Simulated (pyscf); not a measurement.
Thermochemistry of product channels of H₃C–AlH–CH₃ + CH₃• on the doublet surface, in kcal/mol, from ωB97M-D3(BJ)/def2-TZVP energies (ideal gas, 1 atm, RRHO with modes under 100 cm⁻¹ raised to 100, one conformer, R ln 2 for chiral ones without a mode under 150 cm⁻¹). Single points on ωB97X-D3(BJ)/def2-SVP structures (PySCF, gas phase). The H₃C–AlH–CH₃ structure keeps one small imaginary mode (29i cm⁻¹), so it is not a strict minimum. Its symmetry number is taken as 1, that of [H₃C–Al–CH₃]• as 2, which shifts the free energies slightly, more so at 900 K.

```csv
products,ΔE,ΔH(298 K),ΔG(298 K),ΔG(900 K)
[H₃C–Al–CH₃]• + CH₄,[?],-18.0,-17.0,[?]
[H₃C–CH₂–Al–CH₃]• + H₂,-1.8,-0.3,+2.3,+7.3
```

### Question
Some entries are withheld; supply them.

### Answer

- [H₃C–Al–CH₃]• + CH₄, ΔE: -22.5
- [H₃C–Al–CH₃]• + CH₄, ΔG(900 K): -13.8

These are energies of the channels, which say nothing of barriers.
